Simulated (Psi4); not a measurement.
# AlH3 (SMILES [H][Al]([H])[H]): B3LYP/aug-cc-pVDZ (sweep point 6)

Aim: the vertical ionisation energy of AlH3 at B3LYP/aug-cc-pVDZ (sweep point 6), from 2 runs. 

Program for the calculation: Psi4 1.11.

4 further runs of the same task are left out: 4 set aside as unsound or not needed.

### 1 The molecule

AlH3: 4 atoms, total charge 0, spin state singlet. As SMILES, `[H][Al]([H])[H]`. Geometry: a GFN2-xTB relaxation, a rough one for these elements and not checked as a minimum.

Bond lengths: Al1–H2 1.553 Å, Al1–H3 1.553 Å, Al1–H4 1.553 Å. Angles: H2–Al1–H3 120.0°, H2–Al1–H4 120.0°, H3–Al1–H4 120.0°.

### 2 A single-point energy at B3LYP/aug-cc-pVDZ (sweep point 6)

job.in

```
memory 1.6 GB

molecule geom {
  0 1
  Al    -0.000010    -0.000020     0.000020
  H      1.552650    -0.030520     0.014610
  H     -0.749810     1.359840    -0.019120
  H     -0.802830    -1.329300     0.004480
  symmetry c1
}

set globals {
  puream               true
  scf_type             pk
  dft_radial_points    99
  dft_spherical_points 590
}

e, wfn = energy('b3lyp/aug-cc-pVDZ', return_wfn=True)
```

Command:

```sh
$ psi4 job.in job.out -n 1
```

job.out:

```text
[...]
  Running in c1 symmetry.
[...]
  Nuclear repulsion =   13.879459646128723
[...]
  Multiplicity = 1
[...]
  Nalpha       = 8
  Nbeta        = 8
[...]
    Number of basis functions: 54
[...]
   @RKS iter   1:  -244.18589381615465   -4.11076e-01   3.38273e-03 DIIS/ADIIS
[...]
   @RKS iter   5:  -244.21831110281619   -1.57111e-07   5.31285e-07 DIIS
[...]
    Orbital Energies [Eh]
    ---------------------
    Doubly Occupied:
       1A    -56.055886     2A     -4.141634     3A     -2.699952
       4A     -2.691244     5A     -2.691244     6A     -0.428447
       7A     -0.309518     8A     -0.309511
[...]
  @RKS Final Energy:  -244.21831110281619
   => Energetics <=
    Nuclear Repulsion Energy =             13.8794596461287227
    One-Electron Energy =                -366.1656035801510711
    Two-Electron Energy =                 124.0026571127586124
    DFT Exchange-Correlation Energy =     -15.9348242815524532
    Empirical Dispersion Energy =           0.0000000000000000
    VV10 Nonlocal Energy =                  0.0000000000000000
    Total Energy =                       -244.2183111028161875
[...]
 Multipole Moments:
 ------------------------------------------------------------------------------------
     Multipole            Electronic (a.u.)      Nuclear  (a.u.)        Total (a.u.)
 ------------------------------------------------------------------------------------
 L = 1.  Multiply by 2.5417464519 to convert [e a0] to [Debye]
 Dipole X            :         -0.0000656            0.0000350           -0.0000307
 Dipole Y            :         -0.0001283            0.0000699           -0.0000583
 Dipole Z            :          0.0001326           -0.0000787            0.0000539
 Magnitude           :                                                    0.0000851
[...]
```

Run time: 5.1 s. Hardware: 1 thread of Intel Xeon Platinum 8488C (Sapphire Rapids), shared host; peak memory 0.67 GiB.

### 3 The doublet cation, same level

job.dat

```
memory 1.6 GB

molecule geom {
  1 2
  Al    -0.000010    -0.000020     0.000020
  H      1.552650    -0.030520     0.014610
  H     -0.749810     1.359840    -0.019120
  H     -0.802830    -1.329300     0.004480
  units angstrom
  symmetry c1
}

set {
  basis                aug-cc-pVDZ
  reference            uks
  puream               true
  scf_type             pk
  dft_radial_points    99
  dft_spherical_points 590
  maxiter              150
}

E = energy('b3lyp')
```

Command:

```sh
$ psi4 job.dat job.out -n 1
```

job.out:

```text
[...]
  Running in c1 symmetry.
[...]
  Nuclear repulsion =   13.879459646128723
[...]
  Multiplicity = 2
[...]
  Nalpha       = 8
  Nbeta        = 7
[...]
    Number of basis functions: 54
[...]
   @UKS iter   1:  -243.78631080474813   -1.14931e-02   2.28421e-03 ADIIS/DIIS
[...]
   @UKS iter  15:  -243.80477510593536   -6.94433e-09   4.38973e-08 DIIS
[...]
   @S^2 Observed:                7.606035090E-01
[...]
    Orbital Energies [Eh]
    ---------------------
    Alpha Occupied:
       1A    -56.372179     2A     -4.452708     3A     -3.008857
       4A     -3.008019     5A     -3.000067     6A     -0.750455
       7A     -0.638946     8A     -0.586778
    Alpha Virtual:
       9A     -0.313202    10A     -0.217738    11A     -0.188214
      12A     -0.176472    13A     -0.145279    14A     -0.120251
      15A     -0.109758    16A     -0.109671    17A     -0.101427
      18A     -0.086417    19A     -0.043293    20A     -0.038920
      21A     -0.034861    22A     -0.014212    23A      0.028409
      24A      0.031018    25A      0.056075    26A      0.059661
[...]
  @UKS Final Energy:  -243.80477510593536
   => Energetics <=
    Nuclear Repulsion Energy =             13.8794596461287227
    One-Electron Energy =                -361.2723728888740311
    Two-Electron Energy =                 119.2786963327940555
    DFT Exchange-Correlation Energy =     -15.6905581959841189
    Empirical Dispersion Energy =           0.0000000000000000
    VV10 Nonlocal Energy =                  0.0000000000000000
    Total Energy =                       -243.8047751059353629
[...]
 Multipole Moments:
 ------------------------------------------------------------------------------------
     Multipole            Electronic (a.u.)      Nuclear  (a.u.)        Total (a.u.)
 ------------------------------------------------------------------------------------
 L = 1.  Multiply by 2.5417464519 to convert [e a0] to [Debye]
 Dipole X            :          0.5267094            0.0000350            0.5267444
 Dipole Y            :         -0.0098734            0.0000699           -0.0098035
 Dipole Z            :          0.0050603           -0.0000787            0.0049816
 Magnitude           :                                                    0.5268592
[...]
```

It took 12 s on 1 thread of Intel Xeon Platinum 8488C (Sapphire Rapids), shared host; peak memory 0.68 GiB.

### 4 Results

At B3LYP/aug-cc-pVDZ (sweep point 6):

```
                                          quantity          value
                        singlet AlH3: total energy  -244.21831 Eh
                       singlet AlH3: dipole moment         0.00 D
                         singlet AlH3: HOMO energy       -8.42 eV
                         singlet AlH3: LUMO energy       -2.01 eV
                       singlet AlH3: HOMO–LUMO gap        6.41 eV
                      doublet cation: total energy  -243.80478 Eh
doublet cation: HOMO energy (highest over α and β)      -15.08 eV
 doublet cation: LUMO energy (lowest over α and β)      -14.08 eV
                              doublet cation: ⟨S²⟩          0.761
vertical ionisation energy (to the doublet cation)      11.253 eV
```

What this shows: The vertical ionisation energy comes to 11.25 eV (259 kcal/mol). The negative HOMO energy of the first species, 8.42 eV, lies 2.83 eV below that difference.
